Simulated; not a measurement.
Input file:

```yaml
crystal:
  periodic: [false, false, false]
  atoms:
    - {symbol: Ti, position_ang: [0.219502, 0.013599, -1.798409]}
    - {symbol: Cl, position_ang: [-0.080498, 0.013599, -2.098409]}
    - {symbol: H, position_ang: [-0.003878, -0.018825, 1.953511]}
basis:
  gaussian: {orbitals: "6-31G*"}
magnetization: {spin_polarized: false, initial_magnetization: 2}
correlation: {method: bccd, electrons: outside_noble_gas}
accuracy: high
scf: {omitted_lower_state_checks: [cluster_reference]}
```

```sh
$ dft run in.yaml --threads 1 --pin off --events-out ev --progress --plain --max-ram 2393MiB
```

(1) One thing in this input was set wrong on purpose, beside settings that are merely unusual. What is the gravest fault, and what does the program do?

Results:

(1) Atoms on top of each other. How the run ends: converged.
```
these checks for a lower state are left out or cut short: cluster_reference
1034 factors; integrals over basis functions are off by at most 3.3e-9 eV
mean field evaluation 1: about -34073.5272 eV, gradient 2.1e2 eV
mean field evaluation 2: about -34076.5886 eV, gradient 2.1e2 eV
mean field evaluation 4: about -34163.8431 eV, gradient 4.2e1 eV
mean field evaluation 8: about -34168.9781 eV, gradient 7.7e-1 eV
mean field evaluation 16: about -34169.2213 eV, gradient 1.1e-5 eV
mean field evaluation 32: about -34166.5524 eV, gradient 1.1e0 eV
mean field evaluation 64: about -34169.2139 eV, gradient 8.6e-1 eV
mean field evaluation 96: about -34158.8130 eV, gradient 1.7e1 eV
mean field evaluation 128: about -34167.2340 eV, gradient 6.0e0 eV
mean field -34169.22125510 eV, -1255.6957203949 hartree, gradient 5.9e-8 eV, S^2 2.000000; 7 other end points of the search recorded, 0 dependent functions left out
14 core orbitals not correlated: weight in the atoms' cores, before any rotation towards them, 0.943 or more for the frozen orbitals, at most 0.033 for the correlated occupied ones
reference -34169.22125510 eV, -1255.6957203949 hartree; 7, 5 occupied and 36, 38 virtual orbitals, 1034 factors
second order -4.98561593 eV of doubles, -0.00084963 eV of singles
cycle   1  -5.06743032 eV  change   -8.1e-2 eV  update   7.2e-2
...
cycle  21  -5.22910419 eV  change   -9.0e-9 eV  update   3.8e-8
cycle  22  -5.22910419 eV  change   5.4e-10 eV  update   2.8e-8
cycle  23  -5.22910397 eV  change    2.2e-7 eV  update   7.0e-8
cycle  24  -5.22910398 eV  change   -1.3e-8 eV  update   3.0e-8
cycle  25  -5.22910397 eV  change    1.4e-8 eV  update   1.9e-8
cycle  26  -5.22910397 eV  change   -5.1e-9 eV  update   1.1e-8
cycle  27  -5.22910397 eV  change  -5.1e-10 eV  update   5.0e-9
cycle  28  -5.22910397 eV  change   8.3e-11 eV  update   2.6e-9
cycle  29  -5.22910397 eV  change  -3.8e-10 eV  update   1.5e-9
cycle  30  -5.22910397 eV  change   1.7e-10 eV  update  8.4e-10
Total energy: -34174.45035907 eV, -1255.8878864214 hartree
Checks for a lower state left out: cluster_reference
```

Run time: the BCCD/6-31G* run behind this (3 atoms in its input) needed 7 s (wall time) on one thread of Arm Neoverse V1. The host was shared with other jobs. The program was a development build.
